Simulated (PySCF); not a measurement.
## Proton affinities (298 K, kJ/mol) at the best site tried

These are calculated values, B3LYP-D3(BJ)/def2-TZVP in PySCF (grid level 2) at geometries from PBE0-D3(BJ)/def2-SVP. Enthalpies at 298.15 K use unscaled PBE0-D3(BJ)/def2-SVP harmonic frequencies.

| molecule | value | site or products |
| --- | --- | --- |
| chlorosilane, `[SiH3]Cl` (ClH3Si) | 649 | `[SiH3][ClH+]` |
| acetylene, `C#C` (C2H2) | 650 | `[CH+]=C` |
| formaldehyde, `C=O` (CH2O) | 711 | `C=[OH+]` |
| `CC[Si@@H](Cl)O[SiH3]` (C2H9ClOSi2) | 768 | `CC[SiH](Cl)[OH+][SiH3]` |
| `FC1COC1` (C3H5FO) | 786 | `FC1C[OH+]C1` |
| hydrazine, `NN` (H4N2) | 868 | `N[NH3+]` |

Gas phase, one low conformer a species, no spin-orbit coupling; the best conformer of a species may have been missed, which can turn small differences round.

Notes. chlorosilane: protonation of a hydridic H, with loss of H₂, was not considered; `CC[Si@@H](Cl)O[SiH3]` (C2H9ClOSi2): protonation of a hydridic H, with loss of H₂, was not considered.

Time and hardware: 6 timed runs behind this (inputs of 4 to 15 atoms) needed 14 s to 35 min of wall time each (median 36 s), on one thread of various AMD EPYC, Arm Neoverse and Intel Xeon processors. The hosts were shared with other jobs.
